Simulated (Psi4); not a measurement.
Psi4 was given this input:
```
memory 2 GB

molecule mol {
1 4
C     0.011731   -0.727088   -0.798507
S     0.002623   -0.013849    0.853379
C    -0.016566    0.752614   -0.774407
H    -0.888815   -1.259810   -1.072144
H     0.930506   -1.224936   -1.077171
H     0.882335    1.294024   -1.036144
H    -0.936987    1.259150   -1.031117
}

set {
  basis def2-sv(p)
  reference uks
}

energy('m06-2x')
print_variables()
```

Question: Give the nuclear repulsion energy that Psi4 prints for this geometry.

Answer: 101.9243 Eh

Question: Give the <S^2> at the level M06-2X/def2-SV(P).

Answer: 3.756

The nuclear repulsion energy depends only on the nuclei and their positions, not on the functional, basis or spin state. The <S^2> belongs to the quartet on which the SCF converged, an excited spin state of the thiirane cation, whose ground state is a doublet.
